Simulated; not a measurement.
Diatomic HF, closed-shell singlet (the spin of the measured ground state).

D_e counts from the fitted minimum to each atom's lowest state at the same level, without counterpoise. The singlet is restricted.

Correlated levels freeze the cores. CBS(a, b) extrapolates the correlation energy as X⁻³ and adds the Hartree–Fock energy of set b.

Programs: an electronic-structure code. Each number belongs to the level named beside it.

Task: Estimate the bond energy D_e that PBE0/def2-TZVPP returns for this input.

Result: 569 kJ/mol
